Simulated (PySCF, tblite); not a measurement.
Compound: C₆H₈.
Atom-mapped SMILES: `[CH3:1][CH:2]=[C:3]=[C:4]=[CH:5][CH3:6]` (hydrogens: H7, H8, H9 on C1; H10 on C2; H11 on C5; H12, H13, H14 on C6)

Computed with GFN2-xTB (tblite), gas phase: Langevin dynamics at 300 K from the optimised GFN2-xTB geometry, time step 0.5 fs, friction 0.01 fs⁻¹, 2000 steps. Over the second half of the run the saved frames average 314 K.

Frame at 250 fs, instantaneous temperature 270 K:
```
atom  x, y, z in Å
C1     -2.900    0.036   -0.455
C2     -1.854    0.429    0.518
C3     -0.660   -0.123    0.546
C4      0.401   -0.783    0.422
C5      1.550   -1.373    0.186
C6      2.779   -1.212    0.982
H7     -2.492   -0.591   -1.196
H8     -3.365    0.943   -1.019
H9     -3.715   -0.443   -0.009
H10    -2.083    1.138    1.304
H11     1.548   -2.143   -0.619
H12     3.508   -0.684    0.367
H13     2.694   -0.670    1.879
H14     3.217   -2.101    1.437
```

Frame at 425 fs, instantaneous temperature 239 K:
```
atom  x, y, z in Å
C1     -2.682    0.028   -0.497
C2     -1.454    0.433    0.203
C3     -0.276   -0.187    0.163
C4      0.513   -1.171    0.181
C5      1.429   -2.061    0.609
C6      2.613   -1.804    1.479
H7     -2.567   -0.994   -0.843
H8     -2.894    0.709   -1.391
H9     -3.466    0.007    0.303
H10    -1.429    1.352    0.749
H11     1.375   -3.070    0.172
H12     3.546   -1.920    0.905
H13     2.518   -0.770    1.727
H14     2.531   -2.452    2.347
```

Frame at 625 fs, instantaneous temperature 311 K:
```
atom  x, y, z in Å
C1     -2.381    0.476   -0.635
C2     -1.417    0.602    0.466
C3     -0.381   -0.259    0.537
C4      0.549   -1.070    0.532
C5      1.534   -1.922    0.786
C6      2.629   -1.749    1.769
H7     -2.390   -0.422   -1.268
H8     -2.353    1.310   -1.321
H9     -3.431    0.610   -0.232
H10    -1.515    1.434    1.080
H11     1.483   -2.766    0.136
H12     3.494   -1.691    1.132
H13     2.509   -0.889    2.350
H14     2.609   -2.689    2.269
```

Frame at 800 fs, instantaneous temperature 344 K:
```
atom  x, y, z in Å
C1     -2.292    0.303   -0.658
C2     -1.234    0.645    0.292
C3     -0.263   -0.204    0.504
C4      0.671   -0.974    0.810
C5      1.534   -1.922    1.062
C6      2.583   -1.685    2.182
H7     -1.970   -0.490   -1.401
H8     -2.676    1.192   -1.112
H9     -3.131   -0.094   -0.088
H10    -1.219    1.556    0.891
H11     1.730   -2.743    0.401
H12     2.512   -0.690    2.641
H13     2.353   -2.374    3.050
H14     3.583   -1.909    1.973
```

Frame at 1000 fs, instantaneous temperature 357 K:
```
atom  x, y, z in Å
C1     -2.501    0.494   -0.234
C2     -1.151    0.774    0.459
C3     -0.234   -0.149    0.746
C4      0.591   -1.112    0.798
C5      1.487   -2.019    1.041
C6      2.850   -1.746    1.754
H7     -2.401   -0.485   -0.728
H8     -2.693    1.258   -0.985
H9     -3.208    0.541    0.583
H10    -1.021    1.828    0.857
H11     1.325   -3.039    0.792
H12     3.573   -2.512    1.429
H13     3.172   -0.706    1.579
H14     2.662   -1.955    2.788
```

Question: What do single points at PBE0/pcSseg-1 (PySCF, gas phase) give on these frames?

Answer: 
| t (fs) | GFN2-xTB E above start (eV) | DFT E above lowest frame (eV) | HOMO (eV) | LUMO (eV) | dipole (D) |
| --- | --- | --- | --- | --- | --- |
| 250 | 0.42 | 0.05 | -6.38 | -1.14 | 0.24 |
| 425 | 0.46 | 0.17 | -6.24 | -1.17 | 0.48 |
| 625 | 0.53 | 0.24 | -6.06 | -1.17 | 0.30 |
| 800 | 0.42 | 0.10 | -6.32 | -1.13 | 0.30 |
| 1000 | 0.34 | 0.00 | -6.37 | -1.10 | 0.20 |

Both levels order the frames alike by energy; measured from each level's lowest frame they differ by 0.05 eV at most. The HOMO–LUMO gap runs from 4.89 to 5.27 eV. These are instantaneous structures, not minima.

Question: And the isotropic GIAO shieldings (ppm) from the same runs?

Answer: 
| atom | 250 fs | 425 fs | 625 fs | 800 fs | 1000 fs | mean | range |
| --- | --- | --- | --- | --- | --- | --- | --- |
| C1 | 164.6 | 158.9 | 164.3 | 164.5 | 158.9 | 162.2 | 5.7 |
| C2 | 75.6 | 70.3 | 77.3 | 74.9 | 65.7 | 72.8 | 11.6 |
| C3 | 9.3 | 6.0 | 8.8 | 8.7 | 6.2 | 7.8 | 3.3 |
| C4 | 9.4 | 6.2 | 15.3 | 12.4 | 12.0 | 11.1 | 9.1 |
| C5 | 76.3 | 70.3 | 70.0 | 78.3 | 76.0 | 74.2 | 8.3 |
| C6 | 171.7 | 163.0 | 168.7 | 162.1 | 160.6 | 165.2 | 11.1 |
| H7 | 30.6 | 29.5 | 29.5 | 28.5 | 29.2 | 29.5 | 2.1 |
| H8 | 28.2 | 27.9 | 29.9 | 30.0 | 29.5 | 29.1 | 2.1 |
| H9 | 30.6 | 28.5 | 28.9 | 29.5 | 29.2 | 29.3 | 2.1 |
| H10 | 26.2 | 26.4 | 26.7 | 25.6 | 25.1 | 26.0 | 1.6 |
| H11 | 25.5 | 26.0 | 26.4 | 25.9 | 26.3 | 26.0 | 0.9 |
| H12 | 29.8 | 29.1 | 29.7 | 29.7 | 29.3 | 29.5 | 0.7 |
| H13 | 30.8 | 30.0 | 30.6 | 29.0 | 29.2 | 29.9 | 1.8 |
| H14 | 29.7 | 29.4 | 29.8 | 30.7 | 29.8 | 29.9 | 1.3 |

What follows is the cost of the whole dynamics run. The run took 4.8 s on one thread, AMD EPYC 9R45 (x86_64), no GPU, shared host, and the process peaked at 0.18 GiB of memory.
